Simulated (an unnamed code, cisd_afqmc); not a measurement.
First ionisation energies of B, Al, Ga in eV. Measured values are NIST's in pymatgen's periodic table, between the lowest fine-structure levels. Functionals: unnamed code, def2-TZVPD. High levels (unnamed code, AFQMC by cisd_afqmc): B CCSD(T)/CBS(aug-cc-pVTZ,aug-cc-pVQZ) + [FCI - CCSD(T)]/aug-cc-pVQZ + core + X2C; Al CCSD(T)/CBS(aug-cc-pV(T+d)Z,aug-cc-pV(Q+d)Z) + [FCI - CCSD(T)]/aug-cc-pV(Q+d)Z + core + X2C; Ga CCSD(T)/CBS(aug-cc-pVTZ,aug-cc-pVQZ) + [AFQMC/CISD - CCSD(T)]/aug-cc-pVQZ. Radicals and triplets start from unrestricted determinants; spin-orbit coupling is neglected. Correlated methods leave the cores frozen (noble-gas shells, and filled d and f shells in the p block). Rows without X2C or -DK are non-relativistic. The Monte Carlo rows (phaseless AFQMC, CISD trial, step 0.005/hartree) carry one-sigma bars that omit the constraint's bias. Outlying blocks are dropped, and bars are widened where a walk drifts. Over all cases where full CI ran beside it in this data, AFQMC minus full CI had a median of +0.1 mEh and passed +0.4 mEh in a tenth of the cases. CBS(X,Y): correlation extrapolated as X^-3, Hartree-Fock from the larger set. A bracket is a step between two methods taken in the basis named. Functionals run without relativity, which enters their misses. 'core' is core correlation in cc-pwCVTZ (1s frozen past Ne), 'X2C' scalar relativity in cc-pVTZ-DK, both at CCSD(T). Full CI freezes restricted core orbitals, also for open shells; the composite that ends in it estimates full CI at the basis-set limit. For partners of very few electrons the exact lower level stands in for a higher one. The column CCSD(T)/CBS is the first term of each high level. The series is shown whole; no atom was dropped.

| atom | spins | measured | PBE | B3LYP | r2SCAN | PBE0 | CCSD(T)/CBS | high level |
|---|---|---|---|---|---|---|---|---|
| B | doublet to singlet | 8.30 | 8.67 | 8.74 | 8.76 | 8.65 | 8.24 | 8.28 |
| Al | doublet to singlet | 5.99 | 6.06 | 6.01 | 6.16 | 6.08 | 5.97 | 5.96 |
| Ga | doublet to singlet | 6.00 | 5.97 | 6.00 | 6.12 | 6.00 | 5.89 | 5.89 ± 0.01 |

### Question
Give each level's mean, mean absolute and median absolute error against the measured values, and its worst case.

### Answer
PBE: mean +0.14, mean absolute 0.16, median absolute 0.07, worst B (+0.37); B3LYP: mean +0.15, mean absolute 0.15, median absolute 0.02, worst B (+0.44); r2SCAN: mean +0.25, mean absolute 0.25, median absolute 0.17, worst B (+0.46); PBE0: mean +0.15, mean absolute 0.15, median absolute 0.09, worst B (+0.35); CCSD(T)/CBS: mean -0.06, mean absolute 0.06, median absolute 0.06, worst Ga (-0.11); high level: mean -0.05, mean absolute 0.05, median absolute 0.03, worst Ga (-0.11) eV.
